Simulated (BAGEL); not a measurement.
# One shape, several levels: doublet [C3H6]+

Wanted: a comparison of 3 runs (ROHF/6-31G*, UHF/6-31G*, UHF/cc-pVDZ) of doublet [C3H6]+. 

The calculation is run with BAGEL 1.2.2.

10 further runs of the same task are left out: 10 set aside as unsound or not needed.

## Step 1: Starting point

The species is [C3H6]+ (9 atoms), meant as a doublet with charge +1. SMILES of the parent species: `C[C]C`. The coordinates come from a GFN2-xTB relaxation. That shape belongs to the parent species and isn't relaxed for this state.

Bond lengths: C1–C2 1.452 Å, C2–C3 1.452 Å, C1–H4 1.091 Å, C1–H5 1.101 Å, C1–H6 1.101 Å, C3–H7 1.100 Å, C3–H8 1.092 Å, C3–H9 1.100 Å. Some angles: C1–C2–C3 133.9°, C2–C1–H4 110.5°, C2–C1–H5 111.9°, C2–C1–H6 111.9°, C2–C3–H7 111.9°, C2–C3–H8 110.5°, C2–C3–H9 111.9°, H4–C1–H5 107.4°, H4–C1–H6 107.4°, H5–C1–H6 107.6°.

## Step 2: A single-point energy at ROHF/6-31G(d) (density fitting with qzvpp-jkfit, spherical functions) (run 1)

File job.json:

```json
{ "bagel" : [

{
  "title" : "molecule",
  "basis" : "6-31gs.json",
  "df_basis" : "qzvpp-jkfit",
  "angstrom" : "true",
  "geometry" : [
    { "atom" : "C", "xyz" : [      -0.672380,       0.760400,      -0.868890 ] },
    { "atom" : "C", "xyz" : [      -0.202360,      -0.489230,      -0.298260 ] },
    { "atom" : "C", "xyz" : [       0.646640,      -0.823110,       0.830780 ] },
    { "atom" : "H", "xyz" : [      -1.313920,       0.570240,      -1.731020 ] },
    { "atom" : "H", "xyz" : [       0.160020,       1.393530,      -1.211720 ] },
    { "atom" : "H", "xyz" : [      -1.258780,       1.346350,      -0.144990 ] },
    { "atom" : "H", "xyz" : [       0.231850,      -0.450390,       1.779520 ] },
    { "atom" : "H", "xyz" : [       0.751400,      -1.905740,       0.922400 ] },
    { "atom" : "H", "xyz" : [       1.657520,      -0.402040,       0.722170 ] }
  ]
},

{
  "title" : "rohf",
  "charge" : 1,
  "nopen" : 1
},

{
  "title" : "print",
  "file" : "orbitals.molden",
  "orbitals" : "true"
}

]}
```

The basis set 6-31G* is read from a file made from the Basis Set Exchange's data (not shown).

Started as:

```
BAGEL_NUM_THREADS=1 BAGEL job.json > job.out
```

The log of the run:

```text
* using 1 threads per process

  ===============================================================
  ===============================================================

  *** Geometry ***

  { "atom" : "C", "xyz" : [     -1.270614,      1.436948,     -1.641964 ] },
  { "atom" : "C", "xyz" : [     -0.382405,     -0.924511,     -0.563630 ] },
  { "atom" : "C", "xyz" : [      1.221973,     -1.555452,      1.569947 ] },
  { "atom" : "H", "xyz" : [     -2.482949,      1.077597,     -3.271154 ] },
  { "atom" : "H", "xyz" : [      0.302394,      2.633390,     -2.289819 ] },
  { "atom" : "H", "xyz" : [     -2.378749,      2.544233,     -0.273991 ] },
  { "atom" : "H", "xyz" : [      0.438133,     -0.851114,      3.362805 ] },
  { "atom" : "H", "xyz" : [      1.419940,     -3.601327,      1.743083 ] },
  { "atom" : "H", "xyz" : [      3.132259,     -0.759745,      1.364704 ] },

  Number of auxiliary basis functions:      333

  Since a DF basis is specified, we compute 2- and 3-index integrals:
    o Being stored without compression. Storage requirement is 0.008 GB

  Number of basis functions:       54
  Number of electrons      :       24

    * METHOD: MOLECULE                             0.09

  *** Open-shell HF ***

  === Nuclear Repulsion ===
    68.8152890922

      * DIIS with orbital gradients will be used.

  === ROHF iteration (6-31gs.json) ===
      0       -116.63501565          0.03132857           0.03
      1       -116.71384138          0.01177026           0.03
      2       -116.72485395          0.00463621           0.03
      3       -116.72721756          0.00199187           0.03
      4       -116.72780773          0.00040162           0.03
      5       -116.72796652          0.00007999           0.03
      6       -116.72800981          0.00003267           0.03
      7       -116.72801263          0.00001249           0.03
      8       -116.72801410          0.00000268           0.03
      9       -116.72801499          0.00000068           0.03
     10       -116.72801504          0.00000024           0.03
     11       -116.72801503          0.00000016           0.03
     12       -116.72801503          0.00000012           0.03
     13       -116.72801503          0.00000009           0.03
     14       -116.72801503          0.00000005           0.03
     15       -116.72801503          0.00000002           0.03
     16       -116.72801503          0.00000001           0.03
    * SCF iteration converged.

    * S^2 (ROHF) is 0.7500

    * Permanent dipole moment:
           (   -0.032408,    -0.074930,    -0.044883) a.u.

    * METHOD: ROHF                                 0.57

    * METHOD: PRINT                                0.00

  ===============================================================
```

Run time: 0.85 s. Hardware: 1 thread of Arm Neoverse V2, shared host.

## Step 3: The energy at UHF/6-31G(d) (density fitting with qzvpp-jkfit, spherical functions) (run 2)

File input.json:

```json
{ "bagel": [

{
  "title": "molecule",
  "basis": "6-31gs.json",
  "df_basis": "qzvpp-jkfit",
  "angstrom": true,
  "geometry": [
    { "atom": "C", "xyz": [   -0.672380,    0.760400,   -0.868890 ] },
    { "atom": "C", "xyz": [   -0.202360,   -0.489230,   -0.298260 ] },
    { "atom": "C", "xyz": [    0.646640,   -0.823110,    0.830780 ] },
    { "atom": "H", "xyz": [   -1.313920,    0.570240,   -1.731020 ] },
    { "atom": "H", "xyz": [    0.160020,    1.393530,   -1.211720 ] },
    { "atom": "H", "xyz": [   -1.258780,    1.346350,   -0.144990 ] },
    { "atom": "H", "xyz": [    0.231850,   -0.450390,    1.779520 ] },
    { "atom": "H", "xyz": [    0.751400,   -1.905740,    0.922400 ] },
    { "atom": "H", "xyz": [    1.657520,   -0.402040,    0.722170 ] }
  ]
},
{
  "title": "uhf",
  "charge": 1,
  "nopen": 1
},
{
  "title": "print",
  "file": "orbitals.molden",
  "orbitals": true
}

]}
```

The basis set 6-31G* is read from a file made from the Basis Set Exchange's data (not shown).

Started as:

```
BAGEL_NUM_THREADS=1 BAGEL input.json > input.out
```

The log of the run:

```text
* using 1 threads per process

  ===============================================================
  ===============================================================

  *** Geometry ***

  { "atom" : "C", "xyz" : [     -1.270614,      1.436948,     -1.641964 ] },
  { "atom" : "C", "xyz" : [     -0.382405,     -0.924511,     -0.563630 ] },
  { "atom" : "C", "xyz" : [      1.221973,     -1.555452,      1.569947 ] },
  { "atom" : "H", "xyz" : [     -2.482949,      1.077597,     -3.271154 ] },
  { "atom" : "H", "xyz" : [      0.302394,      2.633390,     -2.289819 ] },
  { "atom" : "H", "xyz" : [     -2.378749,      2.544233,     -0.273991 ] },
  { "atom" : "H", "xyz" : [      0.438133,     -0.851114,      3.362805 ] },
  { "atom" : "H", "xyz" : [      1.419940,     -3.601327,      1.743083 ] },
  { "atom" : "H", "xyz" : [      3.132259,     -0.759745,      1.364704 ] },

  Number of auxiliary basis functions:      333

  Since a DF basis is specified, we compute 2- and 3-index integrals:
    o Being stored without compression. Storage requirement is 0.008 GB

  Number of basis functions:       54
  Number of electrons      :       24

    * METHOD: MOLECULE                             0.09

  *** Open-shell HF ***

  === Nuclear Repulsion ===
    68.8152890922

      * DIIS with orbital gradients will be used.

  === UHF iteration (6-31gs.json) ===
      0       -116.63501565          0.03132857           0.03
      1       -116.71720677          0.01156091           0.03
      2       -116.72802970          0.00439371           0.03
      3       -116.73001453          0.00185662           0.03
      4       -116.73063488          0.00036540           0.03
      5       -116.73069353          0.00007171           0.03
      6       -116.73069757          0.00003029           0.03
      7       -116.73069858          0.00001345           0.03
      8       -116.73069884          0.00000300           0.03
      9       -116.73069885          0.00000095           0.03
     10       -116.73069886          0.00000044           0.03
     11       -116.73069886          0.00000028           0.03
     12       -116.73069886          0.00000018           0.03
     13       -116.73069886          0.00000015           0.03
     14       -116.73069886          0.00000010           0.03
     15       -116.73069886          0.00000006           0.03
     16       -116.73069886          0.00000002           0.03
     17       -116.73069886          0.00000001           0.03
    * SCF iteration converged.

    * S^2 (UHF) is 0.7557

    * Permanent dipole moment:
           (   -0.033755,    -0.078202,    -0.046883) a.u.

    * METHOD: UHF                                  0.58

    * METHOD: PRINT                                0.01

  ===============================================================
```

It took 0.85 s on 1 thread of Arm Neoverse V2, shared host.

## Step 4: The energy at UHF/cc-pVDZ (density fitting with qzvpp-jkfit) (run 3)

File input.json:

```json
{ "bagel" : [

{
  "title" : "molecule",
  "basis" : "cc-pvdz.json",
  "df_basis" : "qzvpp-jkfit",
  "angstrom" : "true",
  "geometry" : [
    { "atom" : "C", "xyz" : [   -0.672380,    0.760400,   -0.868890 ] },
    { "atom" : "C", "xyz" : [   -0.202360,   -0.489230,   -0.298260 ] },
    { "atom" : "C", "xyz" : [    0.646640,   -0.823110,    0.830780 ] },
    { "atom" : "H", "xyz" : [   -1.313920,    0.570240,   -1.731020 ] },
    { "atom" : "H", "xyz" : [    0.160020,    1.393530,   -1.211720 ] },
    { "atom" : "H", "xyz" : [   -1.258780,    1.346350,   -0.144990 ] },
    { "atom" : "H", "xyz" : [    0.231850,   -0.450390,    1.779520 ] },
    { "atom" : "H", "xyz" : [    0.751400,   -1.905740,    0.922400 ] },
    { "atom" : "H", "xyz" : [    1.657520,   -0.402040,    0.722170 ] }
  ]
},
{
  "title" : "uhf",
  "charge" : 1,
  "nopen" : 1
},
{
  "title" : "print",
  "file" : "orbitals.molden",
  "orbitals" : "true"
}

]}
```

The basis set cc-pVDZ is read from a file made from the Basis Set Exchange's data (not shown).

Started as:

```
BAGEL_NUM_THREADS=1 BAGEL input.json > input.out
```

The log of the run:

```text
* using 1 threads per process

  ===============================================================
  ===============================================================

  *** Geometry ***

  { "atom" : "C", "xyz" : [     -1.270614,      1.436948,     -1.641964 ] },
  { "atom" : "C", "xyz" : [     -0.382405,     -0.924511,     -0.563630 ] },
  { "atom" : "C", "xyz" : [      1.221973,     -1.555452,      1.569947 ] },
  { "atom" : "H", "xyz" : [     -2.482949,      1.077597,     -3.271154 ] },
  { "atom" : "H", "xyz" : [      0.302394,      2.633390,     -2.289819 ] },
  { "atom" : "H", "xyz" : [     -2.378749,      2.544233,     -0.273991 ] },
  { "atom" : "H", "xyz" : [      0.438133,     -0.851114,      3.362805 ] },
  { "atom" : "H", "xyz" : [      1.419940,     -3.601327,      1.743083 ] },
  { "atom" : "H", "xyz" : [      3.132259,     -0.759745,      1.364704 ] },

  Number of auxiliary basis functions:      333

  Since a DF basis is specified, we compute 2- and 3-index integrals:
    o Being stored without compression. Storage requirement is 0.014 GB

  Number of basis functions:       72
  Number of electrons      :       24

    * METHOD: MOLECULE                             0.10

  *** Open-shell HF ***

  === Nuclear Repulsion ===
    68.8152890922

      * DIIS with orbital gradients will be used.

  === UHF iteration (cc-pvdz.json) ===
      0       -116.61234336          0.02546272           0.04
      1       -116.72247159          0.01095688           0.04
      2       -116.73801432          0.00468223           0.04
      3       -116.74086973          0.00161678           0.04
      4       -116.74171548          0.00028343           0.04
      5       -116.74177571          0.00007691           0.04
      6       -116.74178331          0.00002721           0.04
      7       -116.74178462          0.00001316           0.04
      8       -116.74178505          0.00000285           0.04
      9       -116.74178507          0.00000086           0.04
     10       -116.74178507          0.00000046           0.04
     11       -116.74178507          0.00000026           0.04
     12       -116.74178507          0.00000018           0.04
     13       -116.74178507          0.00000014           0.04
     14       -116.74178507          0.00000011           0.04
     15       -116.74178507          0.00000005           0.04
     16       -116.74178507          0.00000002           0.04
     17       -116.74178507          0.00000001           0.04
    * SCF iteration converged.

    * S^2 (UHF) is 0.7563

    * Permanent dipole moment:
           (   -0.039882,    -0.093192,    -0.056193) a.u.

    * METHOD: UHF                                  0.84

    * METHOD: PRINT                                0.01

  ===============================================================
```

Wall time 1.1 s (1 thread of Arm Neoverse V2, shared host).

## Step 5: All runs side by side

```
run                                                                level  energy (Eh)   ⟨S²⟩  wall time
  1  ROHF/6-31G* (density fitting with qzvpp-jkfit, spherical functions)  -116.728015  0.750     0.85 s
  2   UHF/6-31G* (density fitting with qzvpp-jkfit, spherical functions)  -116.730699  0.756     0.85 s
  3                       UHF/cc-pVDZ (density fitting with qzvpp-jkfit)  -116.741785  0.756      1.1 s
```

## Step 6: Outcome

| quantity | value |
| --- | --- |
| run 3: total energy | -116.74179 Eh |
| run 3: ⟨S²⟩ | 0.756 |

In words: Over the runs the total energy spans 0.375 eV. All runs together took 2.8 s, the longest 1.1 s.
